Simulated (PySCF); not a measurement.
**[SiH5]− (SMILES [H][Si-]([H])([H])([H])[H]): CISD/STO-3G**

Aim: the vertical ionisation energy of [SiH5]− at CISD/STO-3G, from 2 runs. 

Program for the calculation: PySCF 2.14.0.

9 further runs of the same task are left out: 9 set aside as unsound or not needed.

## (1) Starting point

[SiH5]− has 6 atoms, charge -1, and is taken as a singlet. As SMILES, `[H][Si-]([H])([H])([H])[H]`. The shape is that of a GFN2-xTB optimisation.

Bond lengths: Si1–H2 1.639 Å, Si1–H3 1.644 Å, Si1–H4 1.491 Å, Si1–H5 1.491 Å, Si1–H6 1.491 Å. Angles: H2–Si1–H3 179.9°, H2–Si1–H4 90.0°, H2–Si1–H5 90.0°, H2–Si1–H6 90.1°, H3–Si1–H4 89.9°, H3–Si1–H5 90.0°, H3–Si1–H6 90.0°, H4–Si1–H5 120.1°, H4–Si1–H6 120.0°, H5–Si1–H6 120.0°.

## (2) A single-point energy at CISD/STO-3G

Input file job.py:

```python
from pyscf import gto, ci

system = gto.Mole()
system.atom = '''
Si    -0.000240     0.000230     0.001470
H     -0.019890    -0.007790     1.639910
H      0.021790     0.007860    -1.642440
H      1.490630     0.011850     0.019200
H     -0.757550     1.285100    -0.002620
H     -0.734730    -1.297250    -0.015520
'''
system.basis = 'sto-3g'
system.verbose = 4
system.charge = -1
system.max_memory = 1860
system.build()

hf = system.RHF()
hf.conv_tol = 1e-10
hf.kernel()
if not hf.converged:
    hf = hf.newton().run(hf.mo_coeff, hf.mo_occ)

cisd = ci.CISD(hf, frozen=5)
cisd.kernel()
etot = cisd.e_tot
print('Final energy', etot)
```

The run is started by

```bash
OMP_NUM_THREADS=1 python job.py
```

The program printed:

```text
PySCF version 2.14.0

[INPUT] num. atoms = 6
[INPUT] num. electrons = 20
[INPUT] charge = -1
[INPUT] spin (= nelec alpha-beta = 2S) = 0
[INPUT] symmetry False subgroup None
[INPUT] Mole.unit = angstrom
[INPUT] Symbol           X                Y                Z      unit          X                Y                Z       unit  Magmom
[INPUT]  1 Si    -0.000240000000   0.000230000000   0.001470000000 AA   -0.000453534270   0.000434637009   0.002777897403 Bohr   0.0
[INPUT]  2 H     -0.019890000000  -0.007790000000   1.639910000000 AA   -0.037586652618  -0.014720966510   3.098980768935 Bohr   0.0
[INPUT]  3 H      0.021790000000   0.007860000000  -1.642440000000 AA    0.041177132254   0.014853247339  -3.103761776031 Bohr   0.0
[INPUT]  4 H      1.490630000000   0.011850000000   0.019200000000 AA    2.816882453060   0.022393254576   0.036282741592 Bohr   0.0
[INPUT]  5 H     -0.757550000000   1.285100000000  -0.002620000000 AA   -1.431562025664   2.428487042679  -0.004951082446 Bohr   0.0
[INPUT]  6 H     -0.734730000000  -1.297250000000  -0.015520000000 AA   -1.388438475502  -2.451447215092  -0.029328549453 Bohr   0.0

nuclear repulsion = 26.1397814709677
number of shells = 10
number of NR pGTOs = 42
number of NR cGTOs = 14
basis = sto-3g
ecp = {}

******** <class 'pyscf.scf.hf.RHF'> ********
method = RHF
initial guess = minao
damping factor = 0
level_shift factor = 0
DIIS = <class 'pyscf.scf.diis.CDIIS'>
diis_start_cycle = 1
diis_space = 8
diis_damp = 0
SCF conv_tol = 1e-10
SCF conv_tol_grad = None
SCF max_cycles = 50
direct_scf = True
direct_scf_tol = 1e-13
Set gradient conv threshold to 1e-05
Initial guess from minao.
init E= -287.727791547083
  HOMO = -0.107584299961203  LUMO = 0.378113045695801  gap/eV = 13.21650
cycle= 1 E= -288.196248381856  delta_E= -0.468  |g|= 0.106  |ddm|= 2.43
  HOMO = 0.0951813659705293  LUMO = 0.790373104877761  gap/eV = 18.91713
cycle= 2 E= -288.202349725018  delta_E= -0.0061  |g|= 0.0198  |ddm|= 0.26
  HOMO = 0.0868935056630697  LUMO = 0.789930829188932  gap/eV = 19.13062
cycle= 3 E= -288.202563992842  delta_E= -0.000214  |g|= 0.00213  |ddm|= 0.0517
  HOMO = 0.0874582031146267  LUMO = 0.79115471311073  gap/eV = 19.14856
cycle= 4 E= -288.202566088291  delta_E= -2.1e-06  |g|= 0.000289  |ddm|= 0.00426
  HOMO = 0.0875250125443729  LUMO = 0.79116674741651  gap/eV = 19.14707
cycle= 5 E= -288.20256613714  delta_E= -4.88e-08  |g|= 1.85e-05  |ddm|= 0.000662
  HOMO = 0.0875225920941992  LUMO = 0.791163776248891  gap/eV = 19.14705
cycle= 6 E= -288.202566137319  delta_E= -1.79e-10  |g|= 1.84e-06  |ddm|= 3.87e-05
  HOMO = 0.087522402078747  LUMO = 0.791163460214467  gap/eV = 19.14705
cycle= 7 E= -288.202566137322  delta_E= -3.35e-12  |g|= 1.42e-07  |ddm|= 7.42e-06
  HOMO = 0.0875223634068346  LUMO = 0.791163526547008  gap/eV = 19.14705
Extra cycle  E= -288.202566137322  delta_E= -1.14e-13  |g|= 3.74e-08  |ddm|= 4.68e-07
converged SCF energy = -288.202566137322

******** <class 'pyscf.ci.cisd.RCISD'> ********
CISD nocc = 5, nmo = 9
frozen orbitals 5
max_cycle = 50
direct = 0
conv_tol = 1e-09
max_cycle = 50
max_space = 12
lindep = 0
nroots = 1
Init t2, MP2 energy = -0.0518704574696052
RCISD converged
E(RCISD) = -288.2753728029702  E_corr = -0.07280666564823896
Final energy -288.2753728029702
```

Run time: 0.52 s. Hardware: 1 thread of Arm Neoverse V2, shared host; peak memory 0.12 GiB.

## (3) Doublet neutral SiH5, same level

Input file job.py:

```python
from pyscf import gto, ci

mol = gto.Mole()
mol.atom = [
    ('Si', (-0.000240, 0.000230, 0.001470)),
    ('H', (-0.019890, -0.007790, 1.639910)),
    ('H', (0.021790, 0.007860, -1.642440)),
    ('H', (1.490630, 0.011850, 0.019200)),
    ('H', (-0.757550, 1.285100, -0.002620)),
    ('H', (-0.734730, -1.297250, -0.015520)),
]
mol.basis = 'sto-3g'
mol.verbose = 3
mol.charge = 0
mol.max_memory = 1860
mol.spin = 1
mol.build()

hf = mol.UHF()
hf.conv_tol = 1e-10
hf.kernel()
if not hf.converged:
    hf = hf.newton().run(hf.mo_coeff, hf.mo_occ)

cisd = ci.CISD(hf, frozen=5)
cisd.kernel()
etot = cisd.e_tot
print('E = %.10f Eh' % etot)
```

The run is started by

```bash
OMP_NUM_THREADS=1 python job.py
```

The program printed:

```text
converged SCF energy = -288.316468572778  <S^2> = 0.83539428  2S+1 = 2.0836451
E(UCISD) = -288.3959695148274  E_corr = -0.07950094204959779
E = -288.3959695148 Eh
```

Wall time 0.56 s (1 thread of Arm Neoverse V2, shared host); peak memory 0.12 GiB.

## (4) Summary of results

Level: CISD/STO-3G, 5 core orbitals frozen.

| quantity | value |
| --- | --- |
| singlet [SiH5]−: total energy | -288.27537 Eh |
| singlet [SiH5]−: HOMO energy (Hartree–Fock orbitals) | 2.38 eV |
| singlet [SiH5]−: LUMO energy (Hartree–Fock orbitals) | 21.53 eV |
| singlet [SiH5]−: HOMO–LUMO gap (to an unbound level, set by the basis) | 19.15 eV |
| singlet [SiH5]−: correlation energy (5 core orbitals frozen) | -72.8 mEh |
| doublet neutral SiH5: total energy | -288.39597 Eh |
| doublet neutral SiH5: dipole moment (Hartree–Fock density) | 0.03 D |
| doublet neutral SiH5: HOMO energy (Hartree–Fock orbitals) (highest over α and β) | -8.75 eV |
| doublet neutral SiH5: LUMO energy (Hartree–Fock orbitals) (lowest over α and β) | 3.76 eV |
| doublet neutral SiH5: correlation energy (5 core orbitals frozen) | -79.5 mEh |
| doublet neutral SiH5: ⟨S²⟩ of the reference determinant | 0.835 |
| vertical detachment energy (to the doublet neutral) | -3.282 eV |

What this shows: The species is unbound against losing an electron at this level, by 3.28 eV (−317 kJ/mol); missing correlation or diffuse functions can give that sign where the real anion is bound. In a minimal basis such a difference can be off by several eV, whatever the method. Mulliken charges (singlet [SiH5]−) of the mean-field density run from -0.44 on H3 to +0.73 on Si1; they depend strongly on the basis. The HOMO (singlet [SiH5]−) lies at positive energy, 2.38 eV: the electron is unbound at this level or held by a compact basis; values depend on the basis. Mulliken charges (doublet neutral SiH5) of the mean-field density run from -0.12 on H6 to +0.54 on Si1.
